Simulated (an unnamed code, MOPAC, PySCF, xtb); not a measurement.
Pair of molecules: C2H4 (SMILES C=C) (first 6 atoms) with C2H4 (SMILES C=C); geometry from B3LYP-D3(BJ)/def2-TZVP, rigid monomers moved along the line of their centres of mass till H5···H12 is 2.41 Å.
(charge 0, multiplicity 1):
```xyz
12

C      0.723     0.105     0.543
C     -0.561    -0.218     0.499
H      1.312     0.218    -0.359
H      1.238     0.271     1.482
H     -1.154    -0.332     1.399
H     -1.074    -0.383    -0.441
C     -0.230     0.690     3.994
C      0.092    -0.594     4.046
H     -0.330     1.216     3.052
H     -0.408     1.269     4.892
H      0.191    -1.117     4.989
H      0.271    -1.175     3.149
```

Monomers are frozen at their geometry in the pair; levels with a basis set take the counterpoise correction. Rows marked so take none.

Cores are frozen in the correlated methods. Rows in 6-31G* carry no dispersion term and start afresh at each structure (6-31G* with six Cartesian d functions). The state that PM7 reach isn't checked; PM7 holds dispersion and hydrogen-bond terms.

The values were computed with the unnamed code with Gaussian orbitals; MOPAC for PM7 (differences of heats of formation); PySCF for 6-31G* rows, the dispersion terms; xtb for the GFN methods.

```
level                        interaction energy (kJ/mol)
---------------------------  ---------------------------
PM7                                                 -3.7
GFN1-xTB                                             0.5
GFN2-xTB                                            -2.4
HF/6-31G* (no counterpoise)                          4.1
r2SCAN/def2-TZVPPD                                  -2.2
B3LYP/def2-TZVPPD                                    5.3
PBE0-D4/def2-TZVPPD                                 -4.7
MP2/aug-cc-pVDZ                                      [?]
CCSD(T)/aug-cc-pVDZ                                 -2.5
```

Problem. What belongs in the gaps?

Solution. 
- MP2/aug-cc-pVDZ, interaction energy (kJ/mol): -3.2
